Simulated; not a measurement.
The input, for the program:

```yaml
crystal:
  periodic: [false, false, false]
  atoms:
    - {symbol: Se, position_ang: [0.000000, 0.000000, 0.000000]}
    - {symbol: Na, position_ang: [0.000000, 0.000000, 3.655800]}
basis:
  gaussian: {orbitals: cc-pVDZ, fitting: {mean_field: def2-universal-jkfit}}
magnetization: {spin_polarized: false, initial_magnetization: 5}
correlation: {method: sc_nevpt2, electrons: outside_noble_gas, active_space: {window: {electrons: 7, orbitals: 7}, states: [{multiplicity: 6, weights: [1, 1]}], root: 5}}
```

```sh
$ dft run in.yaml --threads 1 --pin off --events-out ev --progress --plain --max-ram 2393MiB
```

One thing in this input was set wrong on purpose, beside settings that are merely unusual. What is the gravest fault, and what does the program do?

Root beyond the states. How the run ends: refused.
```
Error: the active space averages no state 5, counted from zero
```

The run behind this (2 atoms in its input) lasted 0.03 s of wall time on one thread of Arm Neoverse V1. The host was shared, and the program was a development build.
